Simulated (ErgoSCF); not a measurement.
# Two attempts at [S2]2− ([S2]2-)

Aim: a single-point energy of [S2]2− ([S2]2-) at UKT3/pcseg-1.

The results are computed with ErgoSCF 3.8.

## 1. The molecule

The species is [S2]2− (2 atoms), meant as a singlet with charge -2. The coordinates come from a GFN2-xTB relaxation.

Bond lengths: S1–S2 2.044 Å.

## 2. First attempt

The input, run.inp:

```
set_nthreads("env")
molecule_inline
S        0.701260      -0.595700      -0.444390
S       -0.701260       0.595700       0.444390
EOF
charge = -2
scf.max_number_of_iterations = 88
scf.output_mulliken_pop = 1
tmpdir = "."
scf.force_unrestricted = 1
basis = "pcseg-1"
scf.starting_guess_disturbance = 0.02
XC.type = "LMG"
run "KT3"
```

The basis set pcseg-1 is read from a file made from the Basis Set Exchange's data (not shown).

Command:

```bash
$ ergo run.inp
```

Standard output:

```text
[...]
INDF Weighted mixed functional:
[...]
INSC Energy   1 =       -534.10322893007
[...]
INDE PURIFICATION CONVERGED after 32 iterations
[...]
INDE PURIFICATION CONVERGED after 32 iterations
[...]
INDE PURIFICATION CONVERGED after 36 iterations
[...]
INDE E(LUMO) - E(HOMO) <=          0.10138926781 =          2.75894254083 eV
[...]
INSC Energy  14 =       -799.57711739849  ( diff     -0.000000000290584 )
[...]
RESC CONVERGED after  14 iterations.
RESC FINAL ENERGY:       -799.57711739849
RESC FINAL <S2> =          0.00000000005
[...]
INSC SCF: dipole_moment_x [atomic units] =       0.00000160
INSC SCF: dipole_moment_y [atomic units] =      -0.00000148
INSC SCF: dipole_moment_z [atomic units] =      -0.00000127
[...]
```

Wall time 3 s (1 thread of Arm Neoverse V2, shared host); peak memory 0.26 GiB.

## 3. Reading the log

The program ended normally, but the settings are unsound, so its numbers aren't properties of the molecule.

The cause is that numbers in ångström are read as bohr, which shrinks the molecule to 0.53 of its size. As the program read them, the closest atoms are 1.08 Å apart, against 2.04 Å in the sound input.

## 4. Try two

The input, ergo.in:

```
set_nthreads(1)
molecule_inline Angstrom
S      0.701260    -0.595700    -0.444390
S     -0.701260     0.595700     0.444390
EOF
scf.output_mulliken_pop = 1
basis = "pcseg-1"
scf.starting_guess_disturbance = 0.02
XC.type = "LMG"
charge = -2
tmpdir = "."
spin_polarization = 0
scf.force_unrestricted = 1
scf.max_number_of_iterations = 100
run "KT3"
```

The basis set pcseg-1 is read from a file made from the Basis Set Exchange's data (not shown).

Command:

```bash
$ ergo < ergo.in
```

Standard output:

```text
[...]
INDF Weighted mixed functional:
[...]
INSC Energy   1 =       -529.27504176816
[...]
INDE PURIFICATION CONVERGED after 58 iterations
[...]
INDE PURIFICATION CONVERGED after 56 iterations
[...]
INDE PURIFICATION CONVERGED after 32 iterations
[...]
INDE E(LUMO) - E(HOMO) <=          0.10731320333 =          2.92014103914 eV
[...]
INSC Energy  26 =       -801.85008483720  ( diff     -0.000000000006025 )
[...]
RESC CONVERGED after  26 iterations.
RESC FINAL ENERGY:       -801.85008483720
RESC FINAL <S2> =          0.00000000000
[...]
INSC SCF: dipole_moment_x [atomic units] =      -0.00000173
INSC SCF: dipole_moment_y [atomic units] =       0.00000147
INSC SCF: dipole_moment_z [atomic units] =       0.00000110
[...]
```

Wall time 5.1 s (1 thread of Arm Neoverse V2, shared host); peak memory 0.26 GiB.

## 5. What came out

Level: UKT3/pcseg-1.

| quantity | value |
| --- | --- |
| total energy | -801.85008 Eh |

What this shows: The first attempt's energy was +61.851 eV off this one.
